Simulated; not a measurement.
Geometry (Å), basis def2-TZVPD:
```xyz
3

O     -0.00243     0.00012     0.11559
H      0.00282     0.82505    -0.46332
H      0.01662    -0.82597    -0.46138
```

Output of a run of the program:

```
Functional definition: wB97X-V
integrals: 0.01 GiB planned
286 factors; their error is unknown
integrals: 0.04 GiB planned
124 factors; integrals over basis functions are off by at most 1.4e-5 eV
mean field: 0.16 GiB planned
mean field evaluation 1: about -2062.2038 eV, gradient 4.2e1 eV
mean field evaluation 2: about -2064.1947 eV, gradient 3.2e1 eV
mean field evaluation 4: about -2067.3132 eV, gradient 1.9e-1 eV
mean field evaluation 8: about -2067.3131 eV, gradient 2.7e-2 eV
mean field -2067.31313329 eV, -75.9723563733 hartree, gradient 3.3e-5 eV, S^2 0.752650; 0 other end points of the search recorded, 0 dependent functions left out
the calculation of the forces begins
reference -2067.31313241 eV, -75.9723563409 hartree; 5, 4 occupied and 53, 54 virtual orbitals, 286 factors
Total energy: -2067.31313241 eV, -75.9723563409 hartree
Atom 0 at    -0.002431     0.000115     0.115588 Å, force     0.000441    -0.000021    -0.020974 eV/Å
Atom 1 at     0.002823     0.825049    -0.463320 Å, force     0.000359    -0.069361     0.010569 eV/Å
Atom 2 at     0.016622    -0.825971    -0.461384 Å, force    -0.000800     0.069382     0.010406 eV/Å
Dipole moment:     0.009233    -0.000438    -0.439091 e Å
```

Q: Write an input that produces this run.

A: This is not unique; one that fits is 
Input:
```yaml
crystal:
  periodic: [false, false, false]
  atoms:
    - {symbol: O, position_ang: [-0.00243054, 0.00011527, 0.11558805]}
    - {symbol: H, position_ang: [0.00282272, 0.82504889, -0.46332048]}
    - {symbol: H, position_ang: [0.01662162, -0.82597103, -0.46138388]}
basis:
  gaussian:
    orbitals: def2-TZVPD
hamiltonian:
  xc: {name: wB97X-V}
total_charge: 1
magnetization: {spin_polarized: true, initial_magnetization: 1}
output: {forces: true}
```
